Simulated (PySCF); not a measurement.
# Which basis set comes closest?

Molecule: N-Ethylacetamide, C₄H₉NO.

Atoms are numbered as in `[CH3:1][CH2:2][NH:3][C:4]([CH3:5])=[O:6]`; H(Xn) means a hydrogen on atom n.

Geometry PBE0-D3(BJ)/def2-SVP throughout; GIAO in PySCF 2.14.0 with density-fitted response routines, gas phase, one conformer, non-relativistic; equivalent atoms averaged; functional PBE0.

Reference values (measured; solution, not stated per compound (mostly CDCl3 or CCl4); Pretsch, Buehlmann, Badertscher, Structure Determination of Organic Compounds, 4th ed. (2009)): δ(C2) = 34.4 ppm, δ(C1) = 14.6 ppm, δ(H(C2)) = 3.26 ppm, δ(H(C1)) = 1.14 ppm. Computed shifts are taken against TMS, calculated as an isolated molecule at each level.

**Question.** How do the basis sets pcSseg-0, cc-pVDZ, pcSseg-1, aug-cc-pVDZ, IGLO-III, cc-pVTZ perform against the reference? Times are CPU seconds on shared hosts with different chips, so compare them loosely.

**Answer.** 
```csv
basis set,functions,C2,C1,H(C2),H(C1),mean abs. error C,mean abs. error H,core-s
pcSseg-0,72,33.7,19.5,3.32,1.15,2.8,0.04,8.9
cc-pVDZ,129,33.9,18.1,3.20,0.86,2.0,0.17,17
pcSseg-1,147,34.1,18.0,3.24,0.97,1.8,0.09,21
aug-cc-pVDZ,219,33.3,17.2,3.47,0.98,1.9,0.19,37
IGLO-III,300,35.0,18.0,3.40,0.91,2.0,0.18,59
cc-pVTZ,306,34.1,17.5,3.36,0.89,1.6,0.17,58
```

For ¹³C the closest is cc-pVTZ (1.6 ppm, with pcSseg-1, aug-cc-pVDZ practically level) and the furthest pcSseg-0 (2.8 ppm).

For ¹H the closest is pcSseg-0 (0.04 ppm) and the furthest aug-cc-pVDZ (0.19 ppm). Where a smaller basis beats a larger one, errors probably cancel. One molecule is a small sample, and vibrational and solvent effects are absent from the calculation.

A small basis that lands close on one nucleus may do so by chance; judge by the trend and by all nuclei.

Hardware for the timed runs behind this: one thread of Intel Xeon Platinum 8259CL (where recorded). Some machines were shared with other jobs.
